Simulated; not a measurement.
System: tin atom, Sn, charge 0, multiplicity 3.

Basis-set convergence of Hartree-Fock and MP2 correlation energies (hartree) with the program. Cores are frozen in the correlated levels unless marked. Open shells are spin-unrestricted. No spin-orbit coupling. Frozen are the shells of the preceding noble gas and the d and f shells that filled before the atom's block. In def2 rows, elements after Kr have scalar-relativistic effective core potentials.

```
basis       functions       E(HF)  E(corr, MP2)
----------  ---------  ----------  ------------
def2-SVP           26  -213.33613      -0.03426
def2-TZVPP         50  -213.33992      -0.04300
def2-QZVPP         82  -213.34066      -0.04669
```

Extrapolating the two largest sets (X = 3 and 4) as X^-3: E(corr) = (64·(-0.04669) - 27·(-0.04300))/37 = -0.0494 Eh, an estimate of the basis-set limit. The largest set recovers 94.5 % of it, the smallest 69.4 %.
